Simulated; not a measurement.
The H1–H2 bond of H2 is stretched (multiplicity 1).


Programs: an electronic-structure code.

Energies above the point at 0.744 Å (the B3LYP-D3(BJ) bond length), FCI/cc-pVTZ (kcal/mol): 2.61 at 0.670 Å; 2.03 at 0.818 Å; 107.63 at 2.976 Å.

Q: Take the last value as the depth D of a Morse curve D(1 − e^(−a(R − R₀)))², fit a and R₀ to the two near points, and test it at 1.004 and 1.302 Å.

A: 
With D = 107.6, both near points (counted from the curve's value at 0.744 Å) are met by a = 1.96 Å⁻¹ and R₀ = 0.743 Å, so k = 2Da² = 827 kcal/(mol Å²). The curve then gives 17.2 and 47.6 kcal/mol; the level itself gives 17.1 and 48.4, so Morse is off by 0.1 and -0.7.
